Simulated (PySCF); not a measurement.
# NEVPT2(4,5)/cc-pVDZ run of singlet C3H4NO+

Wanted: a single-point energy of singlet C3H4NO+. 

The calculation is run with PySCF 2.14.0.

1 further run of the same task is left out (set aside as unsound or not needed).

## (1) The structure to begin with

C3H4NO+: 9 atoms, total charge +1, spin state singlet. As SMILES of the parent species, `[N]=CC1CO1`. The coordinates come from a GFN2-xTB relaxation. This is one conformer, not always the lowest. That shape belongs to the parent species and isn't relaxed for this state.

Bond lengths: N1–C2 1.218 Å, C2–C3 1.502 Å, C3–C4 1.471 Å, C3–O5 1.389 Å, C4–O5 1.395 Å, C2–H6 1.100 Å, C3–H7 1.086 Å, C4–H8 1.084 Å, C4–H9 1.085 Å. Some angles: N1–C2–C3 126.6°, C2–C3–C4 119.0°, C2–C3–O5 118.0°, C4–C3–O5 58.3°, C3–C4–O5 57.9°, C3–O5–C4 63.8°, N1–C2–H6 122.1°, C3–C2–H6 111.2°, C2–C3–H7 114.3°, C4–C3–H7 119.5°.

## (2) A single-point energy at NEVPT2(4,5)/cc-pVDZ

The input, run.py:

```python
import numpy
from pyscf import gto, scf, mp, mcscf, mrpt

mol = gto.M(
    atom='''
N      0.229270     2.340440    -0.626120
C     -0.304990     1.321400    -0.225260
C      0.112870    -0.088920    -0.528760
C      0.242000    -1.049000     0.578590
O     -0.816310    -1.101440    -0.328420
H     -1.182030     1.343180     0.438230
H      0.754870    -0.186410    -1.398940
H      0.974210    -1.844470     0.505100
H     -0.009880    -0.734770     1.585580
''',
    max_memory=1860,
    spin=0,
    charge=1,
    verbose=4,
    basis='cc-pvdz',
)

hf = mol.RHF()
hf.conv_tol = 1e-10
hf.kernel()
if not hf.converged:
    hf = hf.newton().run(hf.mo_coeff, hf.mo_occ)

pt = mp.MP2(scf.addons.convert_to_uhf(hf)).run()
noons, natorbs = mcscf.addons.make_natural_orbitals(pt)
print('natural occupations', numpy.round(noons[:40], 4))
cas = mcscf.CASSCF(hf, 5, 4)
cas.fix_spin_(ss=0.0)
cas.natorb = True
cas.kernel(natorbs)
e_pt2 = mrpt.NEVPT(cas).kernel()
energy = cas.e_tot + e_pt2
print('Final energy', energy)
```

Started as:

```
$ OMP_NUM_THREADS=1 python run.py
```

Log:

```text
PySCF version 2.14.0

[INPUT] num. atoms = 9
[INPUT] num. electrons = 36
[INPUT] charge = 1
[INPUT] spin (= nelec alpha-beta = 2S) = 0
[INPUT] symmetry False subgroup None
[INPUT] Mole.unit = angstrom
[INPUT] Symbol           X                Y                Z      unit          X                Y                Z       unit  Magmom
[INPUT]  1 N      0.229270000000   2.340440000000  -0.626120000000 AA    0.433257508579   4.422790610977  -1.183195321113 Bohr   0.0
[INPUT]  2 C     -0.304990000000   1.321400000000  -0.225260000000 AA   -0.576347570731   2.497084101000  -0.425679706820 Bohr   0.0
[INPUT]  3 C      0.112870000000  -0.088920000000  -0.528760000000 AA    0.213293387680  -0.168034446996  -0.999211585625 Bohr   0.0
[INPUT]  4 C      0.242000000000  -1.049000000000   0.578590000000 AA    0.457313722145  -1.982322704669   1.093376638412 Bohr   0.0
[INPUT]  5 O     -0.816310000000  -1.101440000000  -0.328420000000 AA   -1.542602332744  -2.081419942641  -0.620623853830 Bohr   0.0
[INPUT]  6 H     -1.182030000000   1.343180000000   0.438230000000 AA   -2.233712971020   2.538242335993   0.828134679568 Bohr   0.0
[INPUT]  7 H      0.754870000000  -0.186410000000  -1.398940000000 AA    1.426497559650  -0.352263846880  -2.643613464699 Bohr   0.0
[INPUT]  8 H      0.974210000000  -1.844470000000   0.505100000000 AA    1.840990087813  -3.485543144977   0.954500665518 Bohr   0.0
[INPUT]  9 H     -0.009880000000  -0.734770000000   1.585580000000 AA   -0.018670494111  -1.388514064547   2.996311948588 Bohr   0.0

nuclear repulsion = 157.521123421772
number of shells = 37
number of NR pGTOs = 158
number of NR cGTOs = 90
basis = cc-pvdz
ecp = {}

******** <class 'pyscf.scf.hf.RHF'> ********
method = RHF
initial guess = minao
damping factor = 0
level_shift factor = 0
DIIS = <class 'pyscf.scf.diis.CDIIS'>
diis_start_cycle = 1
diis_space = 8
diis_damp = 0
SCF conv_tol = 1e-10
SCF conv_tol_grad = None
SCF max_cycles = 50
direct_scf = True
direct_scf_tol = 1e-13
Set gradient conv threshold to 1e-05
Initial guess from minao.
init E= -246.285606721692
  HOMO = -0.29994760802458  LUMO = -0.170581266240028  gap/eV = 3.52024
cycle= 1 E= -244.604630634726  delta_E= 1.68  |g|= 0.811  |ddm|= 2.89
  HOMO = -0.653992738233879  LUMO = -0.39320879783297  gap/eV = 7.09629
cycle= 2 E= -244.742606803539  delta_E= -0.138  |g|= 0.509  |ddm|= 1.01
  HOMO = -0.686652372477772  LUMO = -0.315817137819628  gap/eV = 10.09094
cycle= 3 E= -244.796088987049  delta_E= -0.0535  |g|= 0.108  |ddm|= 0.372
  HOMO = -0.671183420936478  LUMO = -0.278003539990762  gap/eV = 10.69897
cycle= 4 E= -244.801419851326  delta_E= -0.00533  |g|= 0.0437  |ddm|= 0.121
  HOMO = -0.67506192798739  LUMO = -0.279011181975687  gap/eV = 10.77709
cycle= 5 E= -244.803156962653  delta_E= -0.00174  |g|= 0.0195  |ddm|= 0.0781
  HOMO = -0.676067583585796  LUMO = -0.274775011538483  gap/eV = 10.91973
cycle= 6 E= -244.803635473207  delta_E= -0.000479  |g|= 0.0105  |ddm|= 0.0429
  HOMO = -0.674962073642235  LUMO = -0.273622076394119  gap/eV = 10.92102
cycle= 7 E= -244.803772428188  delta_E= -0.000137  |g|= 0.00366  |ddm|= 0.0289
  HOMO = -0.675347235364266  LUMO = -0.273037152451727  gap/eV = 10.94741
cycle= 8 E= -244.803785314667  delta_E= -1.29e-05  |g|= 0.00138  |ddm|= 0.00861
  HOMO = -0.67513538381373  LUMO = -0.272989786429441  gap/eV = 10.94294
cycle= 9 E= -244.803787615454  delta_E= -2.3e-06  |g|= 0.000756  |ddm|= 0.00327
  HOMO = -0.675147152452649  LUMO = -0.272943667596682  gap/eV = 10.94451
cycle= 10 E= -244.803788632038  delta_E= -1.02e-06  |g|= 0.000514  |ddm|= 0.00175
  HOMO = -0.675139235905883  LUMO = -0.272936913726921  gap/eV = 10.94448
cycle= 11 E= -244.803789594147  delta_E= -9.62e-07  |g|= 0.000276  |ddm|= 0.00247
  HOMO = -0.675126456311869  LUMO = -0.272949263340243  gap/eV = 10.94380
cycle= 12 E= -244.803789910539  delta_E= -3.16e-07  |g|= 0.000102  |ddm|= 0.00184
  HOMO = -0.675133280604034  LUMO = -0.272951473552126  gap/eV = 10.94392
cycle= 13 E= -244.803789940972  delta_E= -3.04e-08  |g|= 5.81e-05  |ddm|= 0.000555
  HOMO = -0.675131828813683  LUMO = -0.272957471925389  gap/eV = 10.94372
cycle= 14 E= -244.803789946177  delta_E= -5.2e-09  |g|= 2.73e-05  |ddm|= 0.000196
  HOMO = -0.675132687343885  LUMO = -0.272956864571764  gap/eV = 10.94376
cycle= 15 E= -244.80378994731  delta_E= -1.13e-09  |g|= 1.31e-05  |ddm|= 7.87e-05
  HOMO = -0.675133321812413  LUMO = -0.272957439677171  gap/eV = 10.94376
cycle= 16 E= -244.803789947578  delta_E= -2.68e-10  |g|= 6.62e-06  |ddm|= 4.21e-05
  HOMO = -0.675133404409996  LUMO = -0.272956361954785  gap/eV = 10.94379
cycle= 17 E= -244.803789947622  delta_E= -4.39e-11  |g|= 2.24e-06  |ddm|= 1.6e-05
  HOMO = -0.675133127943524  LUMO = -0.27295641423977  gap/eV = 10.94379
Extra cycle  E= -244.803789947627  delta_E= -4.66e-12  |g|= 1.34e-06  |ddm|= 3.12e-06
converged SCF energy = -244.803789947627

******** <class 'pyscf.mp.ump2.UMP2'> ********
nocc = (np.int64(18), np.int64(18)), nmo = (90, 90)
E(UMP2) = -245.511186698508  E_corr = -0.707396750881263
E(SCS-UMP2) = -245.496774843396  E_corr = -0.69298489576881
E_corr(same-spin) = -0.179874467640814
E_corr(oppo-spin) = -0.527522283240449
natural occupations [1.9999 1.9999 1.9998 1.9998 1.9998 1.9875 1.983  1.9789 1.9757 1.972
 1.9695 1.9657 1.964  1.9604 1.9524 1.9477 1.943  1.9401 0.0553 0.0436
 0.0392 0.0323 0.0266 0.0223 0.0203 0.0171 0.0147 0.0134 0.0131 0.0118
 0.0115 0.0089 0.0086 0.0083 0.0079 0.0075 0.0069 0.0065 0.0064 0.006 ]

******** <class 'pyscf.mcscf.mc1step.CASSCF'> ********
CAS (2e+2e, 5o), ncore = 16, nvir = 69
max_cycle_macro = 50
max_cycle_micro = 4
conv_tol = 1e-07
conv_tol_grad = None
orbital rotation max_stepsize = 0.02
orbital rotation threshold for CI restart = 0.01
augmented hessian ah_max_cycle = 30
augmented hessian ah_conv_tol = 1e-12
augmented hessian ah_linear dependence = 1e-14
augmented hessian ah_level shift = 1e-08
augmented hessian ah_start_tol = 2.5
augmented hessian ah_start_cycle = 3
augmented hessian ah_grad_trust_region = 3
kf_trust_region = 3
kf_interval = 4
ci_response_space = 4
ci_grad_trust_region = 3
with_dep4 0
natorb = True
canonicalization = True
sorting_mo_energy = False
ao2mo_level = 2
internal_rotation = False
******** <class 'pyscf.fci.addons.SpinPenaltyFCISolver'> ********
max. cycles = 50
conv_tol = 1e-08
davidson only = True
linear dependence = 1e-12
level shift = 0.001
max iter space = 12
nroots = 1
pspace_size = 400
spin = None
CASCI E = -244.828036821474  S^2 = 0.0000000
Set conv_tol_grad to 0.000316228
macro iter   1 ( 21 JK    4 micro), CASSCF E = -244.844042624315  dE = -1.60058028e-02  S^2 = 0.0000000
               |grad[o]|=0.0601  |grad[c]|=0.0219  |ddm|=0.0646  |maxRot[o]|=0.205
macro iter   2 ( 21 JK    4 micro), CASSCF E = -244.853815798881  dE = -9.77317457e-03  S^2 = 0.0000000
               |grad[o]|=0.0522  |grad[c]|=0.0145  |ddm|=0.0814  |maxRot[o]|=0.133
macro iter   3 ( 20 JK    4 micro), CASSCF E = -244.858927638779  dE = -5.11183990e-03  S^2 = 0.0000000
               |grad[o]|=0.0271  |grad[c]|=0.0335  |ddm|=0.0452  |maxRot[o]|=0.168
macro iter   4 ( 21 JK    4 micro), CASSCF E = -244.864293822180  dE = -5.36618340e-03  S^2 = 0.0000000
               |grad[o]|=0.0144  |grad[c]|=0.0156  |ddm|=0.0125  |maxRot[o]|=0.292
macro iter   5 ( 21 JK    4 micro), CASSCF E = -244.866330173594  dE = -2.03635141e-03  S^2 = 0.0000000
               |grad[o]|=0.0084  |grad[c]|=0.0101  |ddm|=0.0103  |maxRot[o]|=0.221
macro iter   6 ( 20 JK    4 micro), CASSCF E = -244.866422137164  dE = -9.19635705e-05  S^2 = 0.0000000
               |grad[o]|=0.00519  |grad[c]|=0.00608  |ddm|=0.00933  |maxRot[o]|=0.0894
macro iter   7 ( 17 JK    4 micro), CASSCF E = -244.866509629288  dE = -8.74921233e-05  S^2 = 0.0000000
               |grad[o]|=0.00474  |grad[c]|=0.00888  |ddm|=0.00815  |maxRot[o]|=0.0657
macro iter   8 ( 20 JK    4 micro), CASSCF E = -244.866523238594  dE = -1.36093062e-05  S^2 = 0.0000000
               |grad[o]|=0.00175  |grad[c]|=0.000655  |ddm|=0.00113  |maxRot[o]|=0.0235
macro iter   9 ( 18 JK    3 micro), CASSCF E = -244.866524896648  dE = -1.65805415e-06  S^2 = 0.0000000
               |grad[o]|=0.0005  |grad[c]|=5.81e-05  |ddm|=0.000307  |maxRot[o]|=0.00455
macro iter  10 (  9 JK    1 micro), CASSCF E = -244.866524927378  dE = -3.07297796e-08  S^2 = 0.0000000
               |grad[o]|=5.27e-05  |grad[c]|=6.76e-05  |ddm|=3.91e-05  |maxRot[o]|=0.000951
1-step CASSCF converged in  10 macro (188 JK  36 micro) steps
CASSCF canonicalization
Natural occ [1.94373092 1.92815934 0.06757288 0.05275678 0.00778008]
Natural orbital (expansion on meta-Lowdin AOs) in CAS space
               #1        #2        #3        #4        #5
0 N 1s           0.00038  -0.00002  -0.00001   0.00007   0.00004
0 N 2s           0.03354  -0.00212  -0.00044  -0.04019   0.02593
0 N 3s          -0.00965   0.00048   0.00010   0.00353   0.00815
0 N 2px         -0.29593   0.48488   0.37402   0.58130  -0.13763
0 N 2py          0.16530  -0.01029  -0.00851  -0.44974   0.10017
0 N 2pz          0.22981   0.61897   0.47956  -0.46515   0.10644
0 N 3px          0.02107  -0.00991  -0.07674  -0.02397  -0.03432
0 N 3py         -0.01473  -0.00044   0.00266   0.00561   0.02830
0 N 3pz         -0.01606  -0.01305  -0.09693   0.01846   0.03512
0 N 3dxy         0.01278  -0.02506  -0.00268  -0.02462  -0.01651
0 N 3dyz        -0.01043  -0.03246  -0.00375   0.02075   0.01224
0 N 3dz^2        0.00547   0.02241   0.01060  -0.02321  -0.00051
0 N 3dxz        -0.01436  -0.00711  -0.00285   0.04354   0.03104
0 N 3dx2-y2      0.01690  -0.01376  -0.00599  -0.06262  -0.01929
1 C 1s          -0.00041  -0.00005   0.00002   0.00005  -0.00025
1 C 2s          -0.09221  -0.00098   0.00222   0.04479   0.18055
1 C 3s          -0.00114   0.00061   0.00024   0.02765   0.01214
1 C 2px         -0.37834   0.36804  -0.46408  -0.09350   0.31389
1 C 2py          0.50236  -0.00396   0.00581   0.13561  -0.45259
1 C 2pz          0.30805   0.47931  -0.60490   0.07704  -0.24520
1 C 3px          0.01776  -0.01102   0.00152   0.03497  -0.08627
1 C 3py         -0.03807  -0.00101   0.00390  -0.04663   0.10015
1 C 3pz         -0.01832  -0.01345   0.00082  -0.03211   0.07598
1 C 3dxy         0.00562   0.02320  -0.00623   0.04065   0.01503
1 C 3dyz        -0.00447   0.03050  -0.00867  -0.03715  -0.01201
1 C 3dz^2        0.00140  -0.02167   0.01783   0.04726   0.04358
1 C 3dxz         0.00030   0.00654  -0.00347  -0.03912  -0.01215
[... 50 lines of this table left out ...]
6 H 2px         -0.00324  -0.00109   0.00267  -0.00486  -0.00338
6 H 2py          0.00907   0.00013  -0.00023   0.01279  -0.00399
6 H 2pz          0.00648   0.00024  -0.00016   0.00159   0.00530
7 H 1s          -0.02494   0.01630  -0.03193  -0.01016  -0.02734
7 H 2s          -0.00116  -0.00205   0.00523  -0.00131  -0.00913
7 H 2px          0.00060  -0.00065   0.00060  -0.00209   0.00146
7 H 2py         -0.00014   0.00033  -0.00157  -0.00101   0.00054
7 H 2pz          0.00131   0.00063  -0.00064   0.00217   0.00324
8 H 1s           0.01124  -0.00072   0.00167   0.00243   0.02397
8 H 2s           0.00087  -0.00248   0.00765   0.00148  -0.00757
8 H 2px         -0.00145  -0.00012  -0.00003  -0.00060  -0.00070
8 H 2py          0.00108  -0.00125   0.00269   0.00114   0.00052
8 H 2pz          0.00054   0.00093  -0.00168   0.00193   0.00069
<CAS-nat-orb|mo-hf>  17     12      -0.59060053
<CAS-nat-orb|mo-hf>  17     15       0.41380147
<CAS-nat-orb|mo-hf>  18     14       0.87468073
<CAS-nat-orb|mo-hf>  19     20      -0.91927349
<CAS-nat-orb|mo-hf>  20     19      -0.95236613
<CAS-nat-orb|mo-hf>  21     28       0.56401476
CASSCF energy = -244.866524927378
CASCI E = -244.866524927378  E(CI) = -6.06202634813675  S^2 = 0.0000000

******** <class 'pyscf.mrpt.nevpt2.NEVPT'> ********
NEVPT2 (2e+2e, 5o), ncore = 16, nvir = 69
root = 0
Natural occ [1.94373092 1.92815934 0.06757288 0.05275678 0.00778008]
Natural orbital (expansion on meta-Lowdin AOs) in CAS space
               #1        #2        #3        #4        #5
0 N 1s           0.00038  -0.00002  -0.00001   0.00007   0.00004
0 N 2s           0.03354  -0.00212  -0.00044  -0.04019   0.02593
0 N 3s          -0.00965   0.00048   0.00010   0.00353   0.00815
0 N 2px         -0.29593   0.48488   0.37402   0.58130  -0.13763
0 N 2py          0.16530  -0.01029  -0.00851  -0.44974   0.10017
0 N 2pz          0.22981   0.61897   0.47956  -0.46515   0.10644
0 N 3px          0.02107  -0.00991  -0.07674  -0.02397  -0.03432
0 N 3py         -0.01473  -0.00044   0.00266   0.00561   0.02830
0 N 3pz         -0.01606  -0.01305  -0.09693   0.01846   0.03512
0 N 3dxy         0.01278  -0.02506  -0.00268  -0.02462  -0.01651
0 N 3dyz        -0.01043  -0.03246  -0.00375   0.02075   0.01224
0 N 3dz^2        0.00547   0.02241   0.01060  -0.02321  -0.00051
0 N 3dxz        -0.01436  -0.00711  -0.00285   0.04354   0.03104
0 N 3dx2-y2      0.01690  -0.01376  -0.00599  -0.06262  -0.01929
1 C 1s          -0.00041  -0.00005   0.00002   0.00005  -0.00025
1 C 2s          -0.09221  -0.00098   0.00222   0.04479   0.18055
1 C 3s          -0.00114   0.00061   0.00024   0.02765   0.01214
1 C 2px         -0.37834   0.36804  -0.46408  -0.09350   0.31389
1 C 2py          0.50236  -0.00396   0.00581   0.13561  -0.45259
1 C 2pz          0.30805   0.47931  -0.60490   0.07704  -0.24520
1 C 3px          0.01776  -0.01102   0.00152   0.03497  -0.08627
1 C 3py         -0.03807  -0.00101   0.00390  -0.04663   0.10015
1 C 3pz         -0.01832  -0.01345   0.00082  -0.03211   0.07598
1 C 3dxy         0.00562   0.02320  -0.00623   0.04065   0.01503
1 C 3dyz        -0.00447   0.03050  -0.00867  -0.03715  -0.01201
1 C 3dz^2        0.00140  -0.02167   0.01783   0.04726   0.04358
1 C 3dxz         0.00030   0.00654  -0.00347  -0.03912  -0.01215
[... 50 lines of this table left out ...]
6 H 2px         -0.00324  -0.00109   0.00267  -0.00486  -0.00338
6 H 2py          0.00907   0.00013  -0.00023   0.01279  -0.00399
6 H 2pz          0.00648   0.00024  -0.00016   0.00159   0.00530
7 H 1s          -0.02494   0.01630  -0.03193  -0.01016  -0.02734
7 H 2s          -0.00116  -0.00205   0.00523  -0.00131  -0.00913
7 H 2px          0.00060  -0.00065   0.00060  -0.00209   0.00146
7 H 2py         -0.00014   0.00033  -0.00157  -0.00101   0.00054
7 H 2pz          0.00131   0.00063  -0.00064   0.00217   0.00324
8 H 1s           0.01124  -0.00072   0.00167   0.00243   0.02397
8 H 2s           0.00087  -0.00248   0.00765   0.00148  -0.00757
8 H 2px         -0.00145  -0.00012  -0.00003  -0.00060  -0.00070
8 H 2py          0.00108  -0.00125   0.00269   0.00114   0.00052
8 H 2pz          0.00054   0.00093  -0.00168   0.00193   0.00069
<CAS-nat-orb|mo-hf>  17     12      -0.59060053
<CAS-nat-orb|mo-hf>  17     15       0.41380147
<CAS-nat-orb|mo-hf>  18     14       0.87468073
<CAS-nat-orb|mo-hf>  19     20      -0.91927349
<CAS-nat-orb|mo-hf>  20     19      -0.95236613
<CAS-nat-orb|mo-hf>  21     28       0.56401476
Sr    (-1)',   E = -0.00608012635872
Si    (+1)',   E = -0.00331337044345
Sijrs (0)  ,   E = -0.44194084574485
Sijr  (+1) ,   E = -0.03849715338719
Srsi  (-1) ,   E = -0.06232536285134
Srs   (-2) ,   E = -0.01369892819155
Sij   (+2) ,   E = -0.00761433124887
Sir   (0)' ,   E = -0.08076577990136
Nevpt2 Energy = -0.654235898127334
Final energy -245.5207608255052
```

Wall time 27 s (1 thread of Arm Neoverse V1, shared host); peak memory 0.28 GiB.

## (3) Outcome

At NEVPT2(4,5)/cc-pVDZ:

| quantity | value |
| --- | --- |
| total energy | -245.52076 Eh |
| HOMO energy (Hartree–Fock orbitals) | -18.37 eV |
| LUMO energy (Hartree–Fock orbitals) | -7.43 eV |
| HOMO–LUMO gap (Hartree–Fock orbitals) | 10.94 eV |
